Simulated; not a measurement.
Pulling on the Si1–H2 bond in SiH4 (SMILES [SiH4]) (multiplicity 1 held, fragments rigid). Energies count from the point at 1.480 Å.
Geometry at that point (charge 0, multiplicity 1):
```json
[
 {"atom": "Si", "x (Å)": "0.0000", "y (Å)": "0.0000", "z (Å)": "0.0000"},
 {"atom": "H", "x (Å)": "-0.1836", "y (Å)": "-1.1463", "z (Å)": "-0.9184"},
 {"atom": "H", "x (Å)": "-0.7386", "y (Å)": "1.1725", "z (Å)": "-0.5205"},
 {"atom": "H", "x (Å)": "1.4402", "y (Å)": "0.3279", "z (Å)": "0.0981"},
 {"atom": "H", "x (Å)": "-0.5179", "y (Å)": "-0.3540", "z (Å)": "1.3408"}
]
```

U- levels take the lowest unrestricted solution at each point, which mixes spins at long bonds. Full CI gives the lowest state of the spin. Curves can end on different states.

Cores are frozen in the correlated methods.

The values were computed with Gaussian orbitals. Values without a source in brackets are computed.

Q: Estimate the energy at R = 4.737 Å that FCI/6-31G returns for this input.

A: 330 kJ/mol

Q: Give the energy at R = 4.737 Å at the level U-MP2/6-31G.

A: 320 kJ/mol

Doubts at one or more of the structures used: a spin-contaminated determinant (U-MP2/6-31G).
